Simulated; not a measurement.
One start relaxed at several levels (unnamed code in def2-TZVP; correlated levels with the program's default frozen cores; PBE unrestricted, r2SCAN unrestricted, B3LYP (VWN5) unrestricted, PBE0 unrestricted, CCSD(T) unrestricted): hydrogen fluoride, multiplicity 1.

```xyz
2

F      0.4522     0.0070    -0.0078
H     -0.4522    -0.0070     0.0078
```
Charge 0, spin multiplicity 1.

CCSD(T) started from a stationary point reached with PBE0/def2-TZVP. Bonds are judged by distance (1.2 times the sum of covalent radii, 1.32 for bridging hydrogen, 1.5 where pieces are held stiffly; atoms across a flat four-ring of two O, N, S or halogen bridges, and doubly bridged s-block atoms, are not joined).

| level | first stationary point | lowering from it (kcal/mol) | final structure | point group | F–H bonds (Å) | lowest mode (cm⁻¹) | rough cost (core-s, shared machine) |
|---|---|---|---|---|---|---|---|
| PBE | minimum | 0.0 | same bonds | C∞v | 0.932 | 3972 | 2 |
| r2SCAN | minimum | 0.0 | same bonds | C∞v | 0.923 | 4088 | 3 |
| B3LYP (VWN5) | minimum | 0.0 | same bonds | C∞v | 0.925 | 4073 | 2 |
| PBE0 | minimum | 0.0 | same bonds | C∞v | 0.920 | 4153 | 2 |
| CCSD(T) | minimum | 0.0 | same bonds | C∞v | ? | ? | 10 (from a pre-relaxed start) |

Estimate the withheld CCSD(T) entries.


- CCSD(T), F–H bonds (Å): 0.921
- CCSD(T), lowest mode (cm⁻¹): 4141

No other multiplicity that converged ends lower.
PBE, r2SCAN, B3LYP (VWN5), PBE0: At the end point <S²> = 0.00.
CCSD(T): At the end point <S²> of the reference = 0.00.
